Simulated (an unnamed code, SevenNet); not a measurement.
## CdCl2 (R-3m, No. 166): properties by level of theory

```csv
level (code),lattice constant a (Å),c axis length (Å)
SevenNet-0,3.908,19.966
SevenNet-l3i5,3.912,19.617
PBEsol (unnamed code),3.820,18.762
PBE-D4 (unnamed code),3.859,17.608
HSE06 (unnamed code),3.883,19.688
```

The unnamed code's density-functional and Hartree–Fock values are scalar-relativistic unless marked +SOC, with PAW data made under PBE.

Computed values are for the static lattice.

The unnamed code is a program for electronic structure.
